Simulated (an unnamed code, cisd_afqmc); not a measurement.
Species: B, charge 0, doublet.

Quantity: electron affinity (B- (triplet) against B (doublet)), in eV. Radicals and triplets start from unrestricted determinants; spin-orbit coupling is neglected. Correlated methods leave the cores frozen. Rows without X2C or -DK are non-relativistic. AFQMC is phaseless with a CISD trial state; ± is one standard error, without the phaseless bias. Outlying blocks are dropped, and bars are widened where a walk drifts. Over all cases where full CI ran beside it in this data, AFQMC minus full CI had a median of +0.1 mEh and passed +0.4 mEh in a tenth of the cases. CBS(X,Y): correlation extrapolated as X^-3, Hartree-Fock from the larger set. A bracket is a step between two methods taken in the basis named. The functionals are non-relativistic, so their misses hold any scalar relativity. Double hybrids freeze cores in their MP2 part. '+ core + X2C': CCSD(T) terms for core correlation (cc-pwCVTZ) and scalar relativity (cc-pVTZ-DK). Full CI freezes restricted core orbitals, also for open shells; the composite that ends in it estimates full CI at the basis-set limit. For partners of very few electrons the exact lower level stands in for a higher one. def2-TZVPD holds few diffuse functions, which lowers the functionals' binding of the extra electron.

Measured: 0.28 eV (pymatgen's periodic table).

```csv
level,program,electron affinity (eV),error against that value
HF/aug-cc-pVDZ,unnamed code,-0.30,-0.58
r2SCANh/def2-TZVPD,unnamed code,0.30,0.02
CAM-B3LYP/def2-TZVPD,unnamed code,0.16,-0.12
wB97M-V/def2-TZVPD,unnamed code,0.07,-0.21
B2PLYP/def2-TZVPD,unnamed code,0.02,-0.26
B2GP-PLYP/def2-TZVPD,unnamed code,0.00,-0.28
MP2/aug-cc-pVQZ,unnamed code,0.22,-0.06
CCSDTQ/aug-cc-pVDZ,unnamed code,0.19,-0.09
AFQMC/CISD/aug-cc-pVTZ,cisd_afqmc,0.23 ± 0.01,-0.05
"CCSD(T)/CBS(aug-cc-pVTZ,aug-cc-pVQZ) + [CCSDT(Q) - CCSD(T)]/aug-cc-pVQZ + [FCI - CCSDT(Q)]/aug-cc-pVTZ + core + X2C",unnamed code,0.28,0.00
"CCSD(T)/CBS(aug-cc-pVTZ,aug-cc-pVQZ) + [FCI - CCSD(T)]/aug-cc-pVQZ + core + X2C",unnamed code,0.28,0.00
```

The unnamed code is an electronic-structure program.
